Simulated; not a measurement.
The input, for the program:

```yaml
crystal:
  periodic: [false, false, false]
  atoms:
    - {symbol: Ge, position_ang: [0.084376, 0.005225, 0.183398]}
    - {symbol: As, position_ang: [-0.080498, 0.013599, -1.896009]}
    - {symbol: H, position_ang: [-0.003878, -0.018825, 1.712611]}
basis:
  gaussian: {orbitals: STO-3G, point_charges: [{charge: -1.00, position_ang: [3.606, 0.594, 0.202]}]}
magnetization: {spin_polarized: false}
correlation: {method: mrci, electrons: outside_noble_gas}
scf: {omitted_lower_state_checks: [cluster_reference]}
output: {forces: true}
```

```sh
$ dft run in.yaml --threads 1 --pin off --events-out ev --progress --plain --max-ram 2393MiB
```

**Question.** One thing in this input was set wrong on purpose, beside settings that are merely unusual. What is the gravest fault, and what does the program do?

**Answer.** A method name that the input doesn't accept. How the run ends: refused.
```
Error: YAML parse error: error: line 10 column 23: unknown variant `mrci`, expected one of mp2, rpa, ccsd, ccsd_t, bccd, bccd_t, ccsdt, ccsdt_q, ccsdt_q_b, ccsdtq, fci, sc_nevpt2, fic_nevpt4_sd, fic_mrcisd_q, fic_mrcisd_q_relaxed
  --> <input>:10:23
   |
 8 |   gaussian: {orbitals: STO-3G, point_charges: [{charge: -1.00, position_ang: [3.606, 0.…
 9 | magnetization: {spin_polarized: false}
10 | correlation: {method: mrci, electrons: outside_noble_gas}
   |                       ^ unknown variant `mrci`, expected one of mp2, rpa, ccsd, ccsd_t, bccd, bccd_t, ccsdt, ccsdt_q, ccsdt_q_b, ccsdtq, fci, sc_nevpt2, fic_nevpt4_sd, fic_mrcisd_q, fic_mrcisd_q_relaxed
11 | scf: {omitted_lower_state_checks: [cluster_reference]}
12 | output: {forces: true}
   |
```

Time and hardware: the CCSD(T)/STO-3G run behind this (3 atoms in its input) lasted 0.07 s of wall time on one thread of AMD EPYC. The host was shared, and the program was a development build.
